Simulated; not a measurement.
C4H6, singlet: the ladder up to RCCSDT(Q)

Geometry: MP2(full)/6-31G*, from the G2/97 set.

```xyz
10

C     0.0000   -0.6728    0.7860
C     0.0000    0.6728    0.7860
C     0.0000   -0.7820   -0.7219
C     0.0000    0.7820   -0.7219
H     0.0000   -1.4224    1.5725
H     0.0000    1.4224    1.5725
H    -0.8893   -1.2392   -1.1679
H     0.8893   -1.2392   -1.1679
H     0.8893    1.2392   -1.1679
H    -0.8893    1.2392   -1.1679
```

Basis cc-pVDZ. Only valence electrons are correlated (noble-gas cores frozen), which leaves 22 electrons in 82 orbitals. R marks a restricted (for open shells ROHF) determinant. Active spaces: frontier = (8e, 8o) about the gap.

Full CI isn't at hand for all of this; RCCSDT(Q) serves as the reference, and is uncertain by about the last step of the cluster series.

- UHF ⟨S²⟩: 0.000
- T1 diagnostic (RCCSD): 0.0090
- largest doubles amplitude (RCCSD): 0.120

Question: From what is known of these methods and the diagnostics, rank them by the size of their error in total energy against RCCSDT(Q) in cc-pVDZ, smallest first (an estimate: the text doesn't fix the numbers).
A. CISD
B. BCCD(T)
C. RCCSDT
D. CASSCF (frontier space)
E. MRCISD+Q (frontier space)

Answer: C (3.9 kJ/mol), B (5.6 kJ/mol), E (37.1 kJ/mol), A (283.6 kJ/mol), D (1348.1 kJ/mol).

All errors are against RCCSDT(Q) in cc-pVDZ. Within each family the higher level lies nearer, as is usual though not guaranteed.

Atomization energy (electronic, same basis, no zero-point term; atoms at the same level, unrestricted beside the R rows where the molecule is a closed shell, with restricted open-shell steps beyond CCSDT(Q)) at RCCSDT(Q): 3894.0 kJ/mol. Errors of other levels:

| level | error (kJ/mol) |
| --- | --- |
| RHF | -822.2 |
| RMP2 | 60.9 |
| CISD | -265.2 |
| RCCSD | -48.0 |
| RCCSD(T) | -2.2 |
| BCCD(T) | -1.8 |
| RCCSDT | -3.7 |

This basis is far from its limit, so the value isn't to be set against a measured one. Truncated CI isn't size-consistent, which counts against it in atomization.

Run times: 49 timed runs behind this needed 0.03 to 23 s of wall time each (median 0.39 s), on 1 to 2 threads of various AMD EPYC, Arm Neoverse and Intel Xeon processors, plus one NVIDIA H100 GPU for 3 of the runs. For example: CCSD(T)/6-31G (2 runs), 0.15 s each on one thread; CCSD(T)/cc-pVDZ (3 runs), 0.18 to 3.5 s each on one thread; CCSDT(Q)/6-31G (2 runs), 0.69 to 0.72 s each on one thread; BCCD(T)/cc-pVDZ (2 runs), 0.24 to 4.3 s each on one thread. The times give a sense of scale, and aren't a controlled comparison. The hosts and some GPUs were shared, so the times are rough. The program was a development build.
